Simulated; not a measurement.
# H₁₁O₅+: geometry and frequencies at several levels

Aim: geometry and frequencies at several levels, for H₁₁O₅+, with the cost of each level. Charge +1.

Method: the levels named in each step.

### Step 1. Starting point

Bond lengths: O1–H6 0.963 Å, O1–H7 0.962 Å, O2–H8 0.961 Å, O2–H9 0.961 Å, O3–H10 0.973 Å, O3–H11 0.960 Å, O4–H12 0.972 Å, O4–H13 0.960 Å, O5–H14 1.027 Å, O5–H15 1.030 Å, O5–H16 1.013 Å. Angles: H6–O1–H7 106.8°, H8–O2–H9 107.6°, H10–O3–H11 108.2°, H12–O4–H13 108.4°, H14–O5–H15 104.1°, H14–O5–H16 108.1°, H15–O5–H16 108.5°.

Structure file:

```xyz
16

O     2.1602   -0.1973    1.7027
O    -2.4411   -0.9612   -1.7040
O     1.5875   -0.0206   -1.0344
O    -0.5771    0.4252    1.7444
O    -0.7981    0.7731   -0.7523
H     2.2760   -1.1090    1.9893
H     2.8572    0.3171    2.1216
H    -3.3539   -0.7189   -1.8817
H    -2.1949   -1.6468   -2.3305
H     1.9292   -0.1025   -0.1267
H     2.2452    0.4393   -1.5615
H     0.3695    0.2636    1.8956
H    -0.9067    0.9803    2.4542
H    -0.8406    0.6900    0.2707
H     0.1591    0.4736   -0.9884
H    -1.4503    0.1075   -1.1491
```

### Step 2. A rough first relaxation, PBE-D4/def2-SVP

This run stands in another session on the same molecule. It ended at:

```xyz
16

O     2.1082   -0.2112    1.6572
O    -2.4779   -0.9461   -1.6510
O     1.5963   -0.0142   -1.0751
O    -0.6102    0.3896    1.7827
O    -0.7934    0.7359   -0.7113
H     2.3103   -1.1218    1.9561
H     2.7862    0.3423    2.0957
H    -3.2639   -0.5854   -2.1049
H    -2.2252   -1.7364   -2.1650
H     1.9848   -0.0915   -0.1664
H     2.2329    0.5007   -1.6059
H     0.3501    0.2237    1.9600
H    -0.9044    1.0585    2.4291
H    -0.8159    0.6468    0.3331
H     0.1864    0.4772   -0.9666
H    -1.4432    0.0455   -1.1177
```

### Step 3. Relaxation, PBE0-D4/def2-TZVP

The input, input.yaml:

```yaml
crystal:
  periodic: [false, false, false]
  atoms:
    - { symbol: O, position_ang: [2.10822525, -0.2111664, 1.65719584] }
    - { symbol: O, position_ang: [-2.47794213, -0.94612516, -1.65104207] }
    - { symbol: O, position_ang: [1.59633082, -0.01418703, -1.07509159] }
    - { symbol: O, position_ang: [-0.61024585, 0.38957746, 1.78266116] }
    - { symbol: O, position_ang: [-0.79337899, 0.73586591, -0.71131805] }
    - { symbol: H, position_ang: [2.31027631, -1.12182264, 1.95608199] }
    - { symbol: H, position_ang: [2.78615663, 0.3422711, 2.09565004] }
    - { symbol: H, position_ang: [-3.26385095, -0.58535543, -2.10486398] }
    - { symbol: H, position_ang: [-2.22524548, -1.73640008, -2.16502563] }
    - { symbol: H, position_ang: [1.98483459, -0.09153106, -0.16635685] }
    - { symbol: H, position_ang: [2.2329485, 0.50072081, -1.60591653] }
    - { symbol: H, position_ang: [0.35008544, 0.22369186, 1.95999041] }
    - { symbol: H, position_ang: [-0.90442918, 1.05853139, 2.42914026] }
    - { symbol: H, position_ang: [-0.81593881, 0.64682134, 0.33311479] }
    - { symbol: H, position_ang: [0.18644651, 0.47719931, -0.96660063] }
    - { symbol: H, position_ang: [-1.44320266, 0.04547863, -1.11768915] }
total_charge: 1
basis:
  gaussian: { orbitals: def2-TZVP }
hamiltonian:
  xc: pbe0
  dispersion: d4
relax:
  f_tol: 0.004
  max_steps: 150
```

Run with:

```bash
$ dft run input.yaml --threads 4 --pin off --max-ram 10240MiB --backend cpu --events-out ev --progress --plain --runs-dir out
```

The program printed (excerpt; [...] marks lines left out):

```text
Warning: RAYON_NUM_THREADS=4 ignored (pool sized by the plan → 4); use --threads N
[...]
Functional definition: PBE0
[...]
1239 factors; their error is unknown
[...]
mean field -10403.42492233 eV, -382.3188142011 hartree, gradient 3.5e-5 eV, S^2 0.000000; 0 other end points of the search recorded, 0 dependent functions left out
[...]
reference -10403.42495257 eV, -382.3188153123 hartree; 25, 25 occupied and 196, 196 virtual orbitals, 1239 factors
relax step   1: F+E_penalty+E_count = -10403.54699160 eV  Δ(F+E_penalty+E_count) = +0.000e0 eV  max|allowed force component| = 8.067e-1 eV/Å  Δτ_max = 0.0000 Å  (28 SCF iters, accepted)
[...]
relax step   5: F+E_penalty+E_count = -10403.64222269 eV  Δ(F+E_penalty+E_count) = -1.681e-3 eV  max|allowed force component| = 1.651e-2 eV/Å  Δτ_max = 0.0682 Å  (29 SCF iters, accepted)
[...]
relax step   9: F+E_penalty+E_count = -10403.64394039 eV  Δ(F+E_penalty+E_count) = -5.333e-4 eV  max|allowed force component| = 4.397e-2 eV/Å  Δτ_max = 0.0488 Å  (29 SCF iters, accepted)
[...]
relax step  13: F+E_penalty+E_count = -10403.64542897 eV  Δ(F+E_penalty+E_count) = -2.395e-4 eV  max|allowed force component| = 2.554e-2 eV/Å  Δτ_max = 0.0327 Å  (30 SCF iters, accepted)
[...]
relax step  17: F+E_penalty+E_count = -10403.64561759 eV  Δ(F+E_penalty+E_count) = -9.946e-6 eV  max|allowed force component| = 2.894e-3 eV/Å  Δτ_max = 0.0054 Å  (31 SCF iters, accepted)
[...]
Total energy: -10403.64565407 eV, -382.3269259426 hartree
Atom 0 at     2.236128    -0.088180     1.734560 Å, force    -0.000211     0.000495     0.000262 eV/Å
Atom 1 at    -2.565930    -0.784371    -1.870611 Å, force    -0.000887    -0.000387    -0.001492 eV/Å
Atom 2 at     1.640906    -0.015560    -1.042772 Å, force     0.000624     0.000342     0.000087 eV/Å
Atom 3 at    -0.576962     0.304839     1.809934 Å, force     0.000097    -0.000052     0.001033 eV/Å
Atom 4 at    -0.776905     0.589685    -0.682879 Å, force    -0.001479    -0.000210     0.001914 eV/Å
Atom 5 at     2.520342    -0.952351     2.053921 Å, force    -0.000170    -0.000445    -0.000220 eV/Å
Atom 6 at     2.842614     0.545684     2.133644 Å, force     0.000184     0.000088    -0.000018 eV/Å
Atom 7 at    -3.220291    -0.384021    -2.449683 Å, force     0.000369     0.001102     0.000324 eV/Å
Atom 8 at    -2.662435    -1.737940    -1.936359 Å, force     0.000761    -0.000924     0.000776 eV/Å
Atom 9 at     2.086062    -0.023491    -0.178385 Å, force    -0.000562    -0.000377     0.000220 eV/Å
Atom 10 at     2.248672     0.339809    -1.696508 Å, force    -0.000633    -0.000043    -0.000288 eV/Å
Atom 11 at     0.365000     0.227791     2.037659 Å, force     0.000494    -0.000264    -0.000562 eV/Å
Atom 12 at    -1.019947     0.803937     2.501049 Å, force    -0.000288     0.000159    -0.000144 eV/Å
Atom 13 at    -0.817935     0.511438     0.336756 Å, force     0.000308     0.000989    -0.000484 eV/Å
Atom 14 at     0.183729     0.366300    -0.954192 Å, force     0.000826    -0.000501    -0.000815 eV/Å
Atom 15 at    -1.461978     0.010001    -1.146205 Å, force     0.000566     0.000030    -0.000592 eV/Å
Dipole moment:     0.245805    -0.072009     0.156528 e Å
```

Run time: 55 s. Hardware: 4 threads of Arm Neoverse V2, shared host; peak memory 0.5 GiB.

The steps of the relaxation:

```csv
step,E - E(step 1) (eV),largest force component (eV/Å)
1,0.0000,0.8067
2,-0.0620,0.4401
3,-0.0854,0.1386
4,-0.0935,0.0354
5,-0.0952,0.0165
6,-0.0639,1.5837
7,-0.0964,0.0060
8,-0.0955,0.4071
9,-0.0969,0.0440
10,-0.0974,0.1440
11,-0.0978,0.0960
12,-0.0982,0.0187
13,-0.0984,0.0255
14,-0.0985,0.0456
15,-0.0986,0.0379
16,-0.0986,0.0100
17,-0.0986,0.0029
18,-0.0986,0.0019
```

Step 1 is the start. Steps 6, 8 were tried and not accepted.

Before: Bond lengths: O1–H6 0.980 Å, O1–H7 0.979 Å, O2–H8 0.977 Å, O2–H9 0.976 Å, O3–H10 0.991 Å, O3–H11 0.976 Å, O4–H12 0.991 Å, O4–H13 0.976 Å, O5–H14 1.048 Å, O5–H15 1.045 Å, O5–H16 1.032 Å. Angles: H6–O1–H7 104.2°, H8–O2–H9 105.2°, H10–O3–H11 106.5°, H12–O4–H13 106.8°, H14–O5–H15 104.0°, H14–O5–H16 108.8°, H15–O5–H16 109.2°.

After: Bond lengths: O1–H6 0.964 Å, O1–H7 0.964 Å, O2–H8 0.961 Å, O2–H9 0.961 Å, O3–H10 0.972 Å, O3–H11 0.961 Å, O4–H12 0.972 Å, O4–H13 0.961 Å, O5–H14 1.023 Å, O5–H15 1.023 Å, O5–H16 1.010 Å. Angles: H6–O1–H7 105.5°, H8–O2–H9 107.7°, H10–O3–H11 108.6°, H12–O4–H13 108.6°, H14–O5–H15 106.6°, H14–O5–H16 112.7°, H15–O5–H16 113.0°.

[end of part 1 of 2]
